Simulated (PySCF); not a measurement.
Method used: core-valence-separated Tamm–Dancoff BHandHLYP/aug-pcX-1 (pcseg-1 on H) in PySCF, non-relativistic, gas phase, PBE0-D3(BJ)/def2-SVP geometry. BHandHLYP without relativity tends to put these K edges a few eV too low, so spacings mean more than positions.

Main lines of an unknown, eV (oscillator strength): C K: 283.0 (0.060), 283.1 (0.060), 285.2 (0.010), 285.8 (0.020), 285.9 (0.027). Listed: the first five lines at most of each edge with a tenth or more of its strongest line's intensity; roots within 0.03 eV on the same or equivalent atoms are summed. Only the lowest roots were sought, and the top ones are left out.

Question: Which candidate gives them?
A. `C#CC(C)C`
B. `C1CC12CC2`
C. `C#CCCC`
D. `CC1=C[C@@H]1C`

Answer: D. 

- `CC1=C[C@@H]1C`: C K: 283.0 (0.060), 283.1 (0.060), 285.2 (0.010), 285.8 (0.020), 285.9 (0.027). First C line listed at 283.0 eV, hole on the alkene CH carbon (1s→π*).
- `C#CC(C)C`: C K: 283.7 (0.232), 286.2 (0.053), 286.3 (0.069), 287.0 (0.033). First C line listed at 283.7 eV, hole on the terminal alkyne carbon and alkyne carbon.
- `C1CC12CC2`: C K: 285.8 (0.038), 286.1 (0.091), 286.3 (0.088), 286.5 (0.054), 287.0 (0.010). First C line listed at 285.8 eV, hole on the three-membered-ring carbon.
- `C#CCCC`: C K: 283.6 (0.072), 283.7 (0.116), 283.7 (0.044), 285.8 (0.015), 286.0 (0.029). First C line listed at 283.6 eV, hole on the terminal alkyne carbon (1s→π*).

One conformer each; other structures than these candidates weren't tested.

Run times: 4 timed runs behind this (inputs of 13 atoms) needed 14 to 33 s of wall time each, on one thread (processor not recorded).
